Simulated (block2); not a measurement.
# DMRG/ANO-RCC-MB run of CH2N2 (cyanamide)

Aim: the vertical singlet–triplet gap of CH2N2 (cyanamide) at DMRG/ANO-RCC-MB, from 2 runs. 

The results are computed with block2 0.5.4.

6 further runs of the same task are left out: 6 that didn't finish. Runs told in other sessions of the task aren't counted.

### 1 The molecule

The species is CH2N2 (5 atoms), meant as a singlet with charge 0. As SMILES, `N#CN`. The coordinates come from a PBE0-D4/def2-TZVP relaxation.

Bond lengths: N1–C2 1.154 Å, C2–N3 1.335 Å, N3–H4 1.009 Å, N3–H5 1.009 Å. Angles: N1–C2–N3 177.4°, C2–N3–H4 115.2°, C2–N3–H5 115.2°, H4–N3–H5 113.6°.

### 2 A single-point energy at DMRG/ANO-RCC-MB

Contents of integrals.py:

```python
from pyscf import ao2mo, cc, dft, gto, mcscf, mp, scf
from pyscf.tools import fcidump

mol = gto.M(atom="""
N      0.84623826    -2.40093484     2.54264540
C      0.40957924    -0.98980075     0.93796556
N     -0.01504222     0.59307165    -0.98014425
H     -1.70075351     0.38760173    -1.84558212
H      0.45999713     2.41006221    -0.65492238
""", basis="ano-rcc-mb", unit="bohr", verbose=3, max_memory=2000)
print("basis functions = %d" % (mol.nao))
mf = scf.RHF(mol)
mf.conv_tol = 1e-10
mf.max_cycle = 200
mf.kernel()
if not mf.converged:
    mf = mf.newton().run(mf.mo_coeff, mf.mo_occ)
print(f"E(HF) = {mf.e_tot:.10f}")
# MP2, CCSD and CCSD(T) with the same frozen core
ref = mf
pt = mp.MP2(ref, frozen=3).run()
mycc = cc.CCSD(ref, frozen=3)
mycc.max_cycle = 150
mycc.kernel()
print(f"MP2 total energy = {pt.e_tot:.10f}")
if mycc.converged:
    print("CCSD total energy = %.10f" % (mycc.e_tot))
    print(f"E(CCSD(T)) = {mycc.e_tot + mycc.ccsd_t():.10f}")
    print("T1 = %.4f" % (mycc.get_t1_diagnostic()))
# a few density functionals on the same geometry and basis
ks = dft.RKS(mol, xc="camb3lyp").set(conv_tol=1e-9, verbose=3).run()
if ks.converged:
    print("E(CAM-B3LYP) = %.8f" % (ks.e_tot))
ks = dft.RKS(mol, xc="m06l").set(conv_tol=1e-9, verbose=3).run()
if ks.converged:
    print("E(M06-L) = %.8f" % (ks.e_tot))
ks = dft.RKS(mol, xc="b3lyp").set(conv_tol=1e-9, verbose=3).run()
if ks.converged:
    print(f"E(B3LYP) = {ks.e_tot:.8f}")
# write the integrals of the correlated orbitals
cas = mcscf.CASCI(mf, 14, 16)
h1, ecore = cas.get_h1eff()
fcidump.from_integrals("FCIDUMP", h1, cas.get_h2eff(), 14, 16, nuc=ecore, ms=0)
```

Contents of block.conf:

```
sym c1
orbitals FCIDUMP
nelec 16
spin 0
irrep 1
schedule
0 50 1E-08 1E-03
2 100 1E-08 1E-04
5 150 1E-08 1E-04
8 200 1E-08 1E-05
10 200 1E-09 0.0
end
maxiter 16
sweep_tol 1E-06
noreorder
mem 2g
num_thrds 1
prefix ./tmp
outputlevel 1
```

Run with:

```bash
$ python integrals.py && block2main block.conf
```

What it wrote:

```text
$ python integrals.py
basis functions = 17
converged SCF energy = -147.697338223637
E(HF) = -147.6973382236
E(RMP2) = -147.883174949501  E_corr = -0.185836725864371
E(SCS-RMP2) = -147.883365573483  E_corr = -0.186027349846722
E(CCSD) = -147.8990740004457  E_corr = -0.2017357768089721
MP2 total energy = -147.8831749495
CCSD total energy = -147.8990740004
CCSD(T) correction = -0.00303912450221215
E(CCSD(T)) = -147.9021131249
T1 = 0.0104
converged SCF energy = -148.524923181682
E(CAM-B3LYP) = -148.52492318
converged SCF energy = -148.575955730409
E(M06-L) = -148.57595573
converged SCF energy = -148.595605329654
E(B3LYP) = -148.59560533

$ block2main block.conf

********************************** INPUT START **********************************
sym                                                             c1
orbitals                                                   FCIDUMP
nelec                                                           16
spin                                                             0
irrep                                                            1
maxiter                                                         16
sweep_tol                                                    1E-06
noreorder
mem                                                             2g
num_thrds                                                        1
prefix                                                       ./tmp
outputlevel                                                      1
schedule                  Sweep   0-   1 : Mmps =    50 Noise =     0.001 DavTol =     1e-08
                          Sweep   2-   4 : Mmps =   100 Noise =    0.0001 DavTol =     1e-08
                          Sweep   5-   7 : Mmps =   150 Noise =    0.0001 DavTol =     1e-08
                          Sweep   8-   9 : Mmps =   200 Noise =     1e-05 DavTol =     1e-08
                          Sweep  10-  15 : Mmps =   200 Noise =         0 DavTol =     1e-09
********************************** INPUT END   **********************************

SPIN ADAPTED - REAL DOMAIN - DOUBLE PREC
qc mpo type =  QCTypes.Conventional
 UseMainStack = 0 MinDiskUsage = 1 MinMemUsage = 0 IBuf = 0 OBuf = 0
 FPCompression: prec = 1.00e-16 chunk = 1024
 IMain = 0 B / 134 MB DMain = 0 B / 687 MB ISeco = 0 B / 57.2 MB DSeco = 0 B / 1.01 GB
 OpenMP = 1 TBB = 0 BLIS = 0 MKL = NONE  SeqType = Tasked AlignType = None MKLIntLen = 4
 THREADING = 2 layers : Global | Operator BatchedGEMM
 NUMBER : Global = 1 Operator = 1 Quanta = 0 MKL = 1
 COMPLEX = 1 SINGLE-PREC = 1 KSYMM = 0
read integral finished 0.012286660959944129
integral sym error =            0
MinMPOMemUsage =  False
MPS =  CCRRRRRRRRRRRR 0 2 < N=16 S=0 PG=0 >
GS INIT MPS BOND DIMS =       1     3    10    35    55    63    71    68    71    63    55    35    10     3     1
pre-mpo memory usage =  154 MB
build mpo start ...
build mpo finished ... Tread = 0.000 Twrite = 0.000 T = 0.017
simpl mpo start ...
simpl mpo finished ... Tread = 0.000 Twrite = 0.000 T = 0.056
GS MPO BOND DIMS =      19    26    37    52    71    94   121    94    71    52    37    26    19     1
build 1pdm mpo 0.11752000101841986
build identity mpo 0.11890334589406848
memory usage =  173 MB
para mpo finished 0.11962175695225596
env init finished 0.31837542704306543

Sweep =    0 | Direction =  forward | Bond dimension =   50 | Noise =  1.00e-03 | Dav threshold =  1.00e-08
Time elapsed =      0.832 | E =    -147.8062747137 | DW = 7.54445e-06

Sweep =    1 | Direction = backward | Bond dimension =   50 | Noise =  1.00e-03 | Dav threshold =  1.00e-08
Time elapsed =      1.282 | E =    -147.8791817070 | DE = -7.29e-02 | DW = 3.51083e-04

Sweep =    2 | Direction =  forward | Bond dimension =  100 | Noise =  1.00e-04 | Dav threshold =  1.00e-08
Time elapsed =      2.296 | E =    -147.8943135203 | DE = -1.51e-02 | DW = 5.31769e-05

Sweep =    3 | Direction = backward | Bond dimension =  100 | Noise =  1.00e-04 | Dav threshold =  1.00e-08
Time elapsed =      3.991 | E =    -147.8969387480 | DE = -2.63e-03 | DW = 1.41017e-04

Sweep =    4 | Direction =  forward | Bond dimension =  100 | Noise =  1.00e-04 | Dav threshold =  1.00e-08
Time elapsed =      5.637 | E =    -147.8982090160 | DE = -1.27e-03 | DW = 1.65005e-04

Sweep =    5 | Direction = backward | Bond dimension =  150 | Noise =  1.00e-04 | Dav threshold =  1.00e-08
Time elapsed =      8.690 | E =    -147.8998436056 | DE = -1.63e-03 | DW = 5.67848e-05

Sweep =    6 | Direction =  forward | Bond dimension =  150 | Noise =  1.00e-04 | Dav threshold =  1.00e-08
Time elapsed =     13.167 | E =    -147.9006394089 | DE = -7.96e-04 | DW = 1.09319e-04

Sweep =    7 | Direction = backward | Bond dimension =  150 | Noise =  1.00e-04 | Dav threshold =  1.00e-08
Time elapsed =     17.356 | E =    -147.9009249846 | DE = -2.86e-04 | DW = 1.09747e-04

Sweep =    8 | Direction =  forward | Bond dimension =  200 | Noise =  1.00e-05 | Dav threshold =  1.00e-08
Time elapsed =     23.866 | E =    -147.9018482275 | DE = -9.23e-04 | DW = 5.45460e-05

Sweep =    9 | Direction = backward | Bond dimension =  200 | Noise =  1.00e-05 | Dav threshold =  1.00e-08
Time elapsed =     32.620 | E =    -147.9021077506 | DE = -2.60e-04 | DW = 6.37577e-05

Sweep =   10 | Direction =  forward | Bond dimension =  200 | Noise =  0.00e+00 | Dav threshold =  1.00e-09
Time elapsed =     42.009 | E =    -147.9024229771 | DE = -3.15e-04 | DW = 7.36931e-05

Sweep =   11 | Direction = backward | Bond dimension =  200 | Noise =  0.00e+00 | Dav threshold =  1.00e-09
Time elapsed =     50.605 | E =    -147.9024118871 | DE = 1.11e-05 | DW = 7.11971e-05

Sweep =   12 | Direction =  forward | Bond dimension =  200 | Noise =  0.00e+00 | Dav threshold =  1.00e-09
Time elapsed =     59.559 | E =    -147.9025059938 | DE = -9.41e-05 | DW = 7.38133e-05

Sweep =   13 | Direction = backward | Bond dimension =  200 | Noise =  0.00e+00 | Dav threshold =  1.00e-09
Time elapsed =     68.624 | E =    -147.9025056487 | DE = 3.45e-07 | DW = 7.37310e-05

Final canonical form =  CRRRRRRRRRRRRR 0
DMRG Energy = -147.902505648724116
```

Wall time 82 s (1 thread of Arm Neoverse V1, shared host); peak memory 0.29 GiB.

### 3 The triplet: a single-point energy at DMRG/ANO-RCC-MB

Contents of make_fcidump.py:

```python
from pyscf import ao2mo, cc, dft, gto, mcscf, mp, scf
from pyscf.tools import fcidump

geom = """
N      0.447810    -1.270520     1.345510
C      0.216740    -0.523780     0.496350
N     -0.007960     0.313840    -0.518670
H     -0.900000     0.205110    -0.976640
H      0.243420     1.275350    -0.346570
"""
mol = gto.M(
    atom=geom,
    basis="ano-rcc-mb",
    spin=2,
    verbose=3,
)
print("basis functions          = %d" % (mol.nao))
mf = scf.ROHF(mol)
mf.conv_tol = 1e-10
mf.max_cycle = 200
mf.kernel()
if not mf.converged:
    mf = mf.newton().run(mf.mo_coeff, mf.mo_occ)
print("E(HF)                    = %.10f" % (mf.e_tot))
# single-reference ladder for comparison
ref = scf.UHF(mol).run(mf.make_rdm1(), conv_tol=1e-10)
pt = mp.MP2(ref, frozen=3).run()
mycc = cc.CCSD(ref, frozen=3)
mycc.max_cycle = 150
mycc.kernel()
print("E(MP2)                   = %.10f" % (pt.e_tot))
if mycc.converged:
    print(f"E(CCSD)                  = {mycc.e_tot:.10f}")
    print(f"CCSD(T) total energy     = {mycc.e_tot + mycc.ccsd_t():.10f}")
# a few density functionals on the same geometry and basis
ks = dft.UKS(mol, xc="camb3lyp").set(conv_tol=1e-9, verbose=3).run(mf.make_rdm1())
if ks.converged:
    print("E(CAM-B3LYP)             = %.8f" % (ks.e_tot))
ks = dft.UKS(mol, xc="m06l").set(conv_tol=1e-9, verbose=3).run(mf.make_rdm1())
if ks.converged:
    print("E(M06-L)                 = %.8f" % (ks.e_tot))
ks = dft.UKS(mol, xc="b3lyp").set(conv_tol=1e-9, verbose=3).run(mf.make_rdm1())
if ks.converged:
    print(f"E(B3LYP)                 = {ks.e_tot:.8f}")
# rotate to MP2 natural orbitals
occ_no, mo = mcscf.addons.make_natural_orbitals(mp.MP2(mf.to_uhf(), frozen=3).run())
mf.mo_coeff = mo
# FCIDUMP for the DMRG program
cas = mcscf.CASCI(mf, 14, 16)
h1, ecore = cas.get_h1eff()
fcidump.from_integrals("FCIDUMP", h1, cas.get_h2eff(), 14, 16, nuc=ecore, ms=2)
```

Contents of input.conf:

```
sym c1
orbitals FCIDUMP
nelec 16
spin 2
irrep 1
occ 2 2 2 2 2 2 2 1 1 0 0 0 0 0
cbias 0.1
schedule
0 150 1E-08 1E-04
2 200 1E-08 1E-05
5 200 1E-09 0.0
end
maxiter 11
sweep_tol 1E-06
fiedler
mem 2g
num_thrds 1
prefix ./tmp
outputlevel 1
onepdm
```

Run with:

```bash
$ python make_fcidump.py && block2main input.conf
```

What it wrote:

```text
$ python make_fcidump.py
basis functions          = 17
converged SCF energy = -147.460900375293
E(HF)                    = -147.4609003753
converged SCF energy = -147.464482899304  <S^2> = 2.0132411  2S+1 = 3.0088144
E(UMP2) = -147.584426415225  E_corr = -0.11994351592139
E(SCS-UMP2) = -147.587861678629  E_corr = -0.123378779325044
E(UCCSD) = -147.6190676962884  E_corr = -0.1545847969845663
E(MP2)                   = -147.5844264152
E(CCSD)                  = -147.6190676963
UCCSD(T) correction = -0.00326003205605993
CCSD(T) total energy     = -147.6223277283

WARN: HOMO -0.141894763388731 >= LUMO -0.167178952151725

WARN: HOMO -0.124343775739241 >= LUMO -0.158269610105656

WARN: HOMO -0.126940374388341 >= LUMO -0.157424415223665

WARN: HOMO -0.122684091796825 >= LUMO -0.157046560060376

WARN: HOMO -0.121436946064602 >= LUMO -0.156950428517093

WARN: HOMO -0.120625673240539 >= LUMO -0.156964869880602

WARN: HOMO -0.120798708921969 >= LUMO -0.157041312679939

WARN: HOMO -0.1207552407575 >= LUMO -0.156992122028254

WARN: HOMO -0.12073034224115 >= LUMO -0.157003301425562

WARN: HOMO -0.120726908920245 >= LUMO -0.156964150823238

WARN: HOMO -0.120738913123225 >= LUMO -0.156986969761457

WARN: HOMO -0.120739857478832 >= LUMO -0.156984654163732

WARN: HOMO -0.120740311477431 >= LUMO -0.156985060030646

converged SCF energy = -148.280069116227  <S^2> = 2.0075799  2S+1 = 3.005049
E(CAM-B3LYP)             = -148.28006912

WARN: HOMO -0.0301857041940884 >= LUMO -0.240671220387484

WARN: HOMO 0.0139080751797482 >= LUMO -0.236005533297503

WARN: HOMO -0.00675035262079027 >= LUMO -0.247287430344955

WARN: HOMO -0.0107712593568854 >= LUMO -0.242991839095341

WARN: HOMO -0.0102056434643898 >= LUMO -0.242969524517531

WARN: HOMO -0.00910024813183885 >= LUMO -0.242129668713067

WARN: HOMO -0.00918970135661501 >= LUMO -0.242094169478923

WARN: HOMO -0.00918999302957013 >= LUMO -0.242094093854341

WARN: HOMO -0.00917304479815029 >= LUMO -0.24221694017042

WARN: HOMO -0.00912205652431375 >= LUMO -0.241049092172633

WARN: HOMO -0.00869890446139454 >= LUMO -0.239871099729456

WARN: HOMO -0.00830702892311042 >= LUMO -0.238721026745607

WARN: HOMO -0.00808836012020375 >= LUMO -0.23873651075202

WARN: HOMO -0.00812426034507518 >= LUMO -0.241677193189681

WARN: HOMO -0.00729737050128754 >= LUMO -0.242443854475134

WARN: HOMO -0.00826377363684627 >= LUMO -0.24206758211022

WARN: HOMO -0.00836639345494639 >= LUMO -0.242184112903563

WARN: HOMO -0.00788129025619777 >= LUMO -0.242386497862278

WARN: HOMO -0.00728541340293265 >= LUMO -0.242573963895365

WARN: HOMO -0.00895453834774906 >= LUMO -0.242178317400361

WARN: HOMO -0.00921851625486636 >= LUMO -0.242150779571737

WARN: HOMO -0.00881943087557402 >= LUMO -0.240763720533479

WARN: HOMO -0.00866282189729561 >= LUMO -0.241687203240431

WARN: HOMO -0.00732004974235945 >= LUMO -0.242074241641434

WARN: HOMO -0.00662293303620676 >= LUMO -0.242952706916922

WARN: HOMO -0.00830073673640197 >= LUMO -0.242312466098931

WARN: HOMO -0.00859676868025994 >= LUMO -0.242218734654505

WARN: HOMO -0.00804670448131295 >= LUMO -0.242275296583585

WARN: HOMO -0.00857107263868495 >= LUMO -0.242091309685986

WARN: HOMO -0.00885832966678779 >= LUMO -0.241889489320373

WARN: HOMO -0.00862536458137997 >= LUMO -0.242158815559559

WARN: HOMO -0.00926420351990398 >= LUMO -0.241873397074462

WARN: HOMO -0.0108703929007965 >= LUMO -0.241321177908029

WARN: HOMO -0.0110056174692378 >= LUMO -0.241067637320271

WARN: HOMO -0.0112476828782317 >= LUMO -0.240376815039016

WARN: HOMO -0.0115278797164479 >= LUMO -0.238810656993057

WARN: HOMO -0.0110552732093592 >= LUMO -0.239928754135802

WARN: HOMO -0.0114027328529218 >= LUMO -0.239108863358236

WARN: HOMO -0.0114519682493585 >= LUMO -0.239054395949316

WARN: HOMO -0.0114550903909981 >= LUMO -0.23908500625218

WARN: HOMO -0.0114667057900705 >= LUMO -0.239059047772437

WARN: HOMO -0.0114659755025175 >= LUMO -0.239041703763286

WARN: HOMO -0.0114594953191207 >= LUMO -0.239060300623343

WARN: HOMO -0.0114714741969804 >= LUMO -0.239030794106976

WARN: HOMO -0.0114618638156095 >= LUMO -0.239042263661559

WARN: HOMO -0.0114605509205485 >= LUMO -0.239046705725784

WARN: HOMO -0.0114585611862383 >= LUMO -0.239046781087746

converged SCF energy = -148.321519671725  <S^2> = 2.0042679  2S+1 = 3.0028439
E(M06-L)                 = -148.32151967

WARN: HOMO -0.0787038851402478 >= LUMO -0.223842284801102

WARN: HOMO -0.0482301009452665 >= LUMO -0.215380814438693

WARN: HOMO -0.0607215323601561 >= LUMO -0.215310377819454

WARN: HOMO -0.0599296599145085 >= LUMO -0.215859272259462

WARN: HOMO -0.0589199620087013 >= LUMO -0.216192965808802

WARN: HOMO -0.0578636018868793 >= LUMO -0.215650084502639

WARN: HOMO -0.0578913027997228 >= LUMO -0.215706911778204

WARN: HOMO -0.0578846184294648 >= LUMO -0.215675903891787

WARN: HOMO -0.0578790184053157 >= LUMO -0.215617478812716

WARN: HOMO -0.0579003846879498 >= LUMO -0.21564099649637

WARN: HOMO -0.057905446277296 >= LUMO -0.215644959461952

WARN: HOMO -0.0579051635798364 >= LUMO -0.215645574246453

WARN: HOMO -0.0579048590317118 >= LUMO -0.21564518445804

converged SCF energy = -148.351511661644  <S^2> = 2.0050972  2S+1 = 3.0033962
E(B3LYP)                 = -148.35151166
E(UMP2) = -147.580099816081  E_corr = -0.119199440788526
E(SCS-UMP2) = -147.583736137835  E_corr = -0.122835762542143

$ block2main input.conf

********************************** INPUT START **********************************
sym                                                             c1
orbitals                                                   FCIDUMP
nelec                                                           16
spin                                                             2
irrep                                                            1
occ                                    2 2 2 2 2 2 2 1 1 0 0 0 0 0
cbias                                                          0.1
maxiter                                                         11
sweep_tol                                                    1E-06
fiedler
mem                                                             2g
num_thrds                                                        1
prefix                                                       ./tmp
outputlevel                                                      1
onepdm
schedule                  Sweep   0-   1 : Mmps =   150 Noise =    0.0001 DavTol =     1e-08
                          Sweep   2-   4 : Mmps =   200 Noise =     1e-05 DavTol =     1e-08
                          Sweep   5-  10 : Mmps =   200 Noise =         0 DavTol =     1e-09
********************************** INPUT END   **********************************

SPIN ADAPTED - REAL DOMAIN - DOUBLE PREC
qc mpo type =  QCTypes.Conventional
 UseMainStack = 0 MinDiskUsage = 1 MinMemUsage = 0 IBuf = 0 OBuf = 0
 FPCompression: prec = 1.00e-16 chunk = 1024
 IMain = 0 B / 134 MB DMain = 0 B / 687 MB ISeco = 0 B / 57.2 MB DSeco = 0 B / 1.01 GB
 OpenMP = 1 TBB = 0 BLIS = 0 MKL = NONE  SeqType = Tasked AlignType = None MKLIntLen = 4
 THREADING = 2 layers : Global | Operator BatchedGEMM
 NUMBER : Global = 1 Operator = 1 Quanta = 0 MKL = 1
 COMPLEX = 1 SINGLE-PREC = 1 KSYMM = 0
using fiedler reorder =  [11 12  4  1  5  3  2  7  6 10 13  0  9  8]
read integral finished 0.01322874496690929
integral sym error =            0
MinMPOMemUsage =  False
MPS =  CCRRRRRRRRRRRR 0 2 < N=16 S=1 PG=0 >
GS INIT MPS BOND DIMS =       1     3    10    35   126   160   167   169   166   161   159    63    16     4     1
pre-mpo memory usage =  155 MB
build mpo start ...
build mpo finished ... Tread = 0.000 Twrite = 0.000 T = 0.016
simpl mpo start ...
simpl mpo finished ... Tread = 0.000 Twrite = 0.000 T = 0.057
GS MPO BOND DIMS =      19    26    37    52    71    94   121    94    71    52    37    26    19     1
build 1pdm mpo 0.11691053002141416
build identity mpo 0.1182450340129435
memory usage =  174 MB
para mpo finished 0.11895812000147998
env init finished 0.6340181839186698

Sweep =    0 | Direction =  forward | Bond dimension =  150 | Noise =  1.00e-04 | Dav threshold =  1.00e-08
Time elapsed =     47.394 | E =    -147.6203167173 | DW = 2.37525e-05

Sweep =    1 | Direction = backward | Bond dimension =  150 | Noise =  1.00e-04 | Dav threshold =  1.00e-08
Time elapsed =     83.010 | E =    -147.6293569127 | DE = -9.04e-03 | DW = 1.14392e-04

Sweep =    2 | Direction =  forward | Bond dimension =  200 | Noise =  1.00e-05 | Dav threshold =  1.00e-08
Time elapsed =    113.105 | E =    -147.6327608749 | DE = -3.40e-03 | DW = 2.70404e-05

Sweep =    3 | Direction = backward | Bond dimension =  200 | Noise =  1.00e-05 | Dav threshold =  1.00e-08
Time elapsed =    146.007 | E =    -147.6329056489 | DE = -1.45e-04 | DW = 7.57640e-05

Sweep =    4 | Direction =  forward | Bond dimension =  200 | Noise =  1.00e-05 | Dav threshold =  1.00e-08
Time elapsed =    177.996 | E =    -147.6329355024 | DE = -2.99e-05 | DW = 3.49171e-05

Sweep =    5 | Direction = backward | Bond dimension =  200 | Noise =  0.00e+00 | Dav threshold =  1.00e-09
Time elapsed =    213.312 | E =    -147.6329426929 | DE = -7.19e-06 | DW = 7.74060e-05

Sweep =    6 | Direction =  forward | Bond dimension =  200 | Noise =  0.00e+00 | Dav threshold =  1.00e-09
Time elapsed =    254.366 | E =    -147.6329446558 | DE = -1.96e-06 | DW = 3.36627e-05

Sweep =    7 | Direction = backward | Bond dimension =  200 | Noise =  0.00e+00 | Dav threshold =  1.00e-09
Time elapsed =    290.743 | E =    -147.6329448842 | DE = -2.28e-07 | DW = 7.73270e-05

Final canonical form =  CRRRRRRRRRRRRR 0
DMRG Energy = -147.632944884209877
npdm string = ['(C+D)0']

Build NPDM MPO | Nsites =    14 | Nmaxops =  2 | SymbolFree = T | Cutoff = 0.00e+00
 Site =     0 /    14 .. L =        4 R =        1 M =            0 Tmid = 0.000 T = 0.000
 Site =     1 /    14 .. L =        4 R =       27 M =           27 Tmid = 0.000 T = 0.000
 Site =     2 /    14 .. L =        4 R =       25 M =           25 Tmid = 0.000 T = 0.000
 Site =     3 /    14 .. L =        4 R =       23 M =           23 Tmid = 0.000 T = 0.000
 Site =     4 /    14 .. L =        4 R =       21 M =           21 Tmid = 0.000 T = 0.000
 Site =     5 /    14 .. L =        4 R =       19 M =           19 Tmid = 0.000 T = 0.000
 Site =     6 /    14 .. L =        4 R =       17 M =           17 Tmid = 0.000 T = 0.000
 Site =     7 /    14 .. L =        4 R =       15 M =           15 Tmid = 0.000 T = 0.000
 Site =     8 /    14 .. L =        4 R =       13 M =           13 Tmid = 0.000 T = 0.000
 Site =     9 /    14 .. L =        4 R =       11 M =           11 Tmid = 0.000 T = 0.000
 Site =    10 /    14 .. L =        4 R =        9 M =            9 Tmid = 0.000 T = 0.000
 Site =    11 /    14 .. L =        4 R =        7 M =            7 Tmid = 0.000 T = 0.000
 Site =    12 /    14 .. L =        4 R =        5 M =            5 Tmid = 0.000 T = 0.000
 Site =    13 /    14 .. L =        1 R =        4 M =            4 Tmid = 0.000 T = 0.000
Ttotal =      0.000

Expectation | Direction =  forward | BRA bond dimension =  200 | KET bond dimension =  200
Time elapsed =      0.234
NPDM Sorting | Nsites =    14 | Nmaxops =  2 | DotSite = 2 | SymbolFree = T | Compressed = T | LowMem = F | Mem = 1.53 KB
Ttotal =      0.000

DMRG OCC =   1.994 1.986 1.977 1.660 1.841 1.976 1.975 0.477 1.404 0.565 0.084 0.023 0.028 0.012
```

Run time: 5.3 min. Hardware: 1 thread of Arm Neoverse V1, shared host; peak memory 0.33 GiB.

### 4 What came out

At DMRG/ANO-RCC-MB, 3 core orbitals frozen:

```
                                              quantity          value
                  run 1, DMRG/ANO-RCC-MB: total energy  -147.90251 Eh
run 1, DMRG/ANO-RCC-MB: T1 diagnostic of the CCSD step          0.010
                                 triplet: total energy  -147.63294 Eh
      vertical energy of the triplet above the singlet       7.335 eV
```

**Reading.** At this shape the triplet lies 7.34 eV (169 kcal/mol) above the singlet. In a minimal basis such a difference can be off by several eV, whatever the method. The basis (run 1, DMRG/ANO-RCC-MB) was made for a relativistic Hamiltonian, but the run is non-relativistic. The basis (triplet) was made for a relativistic Hamiltonian, but the run is non-relativistic.
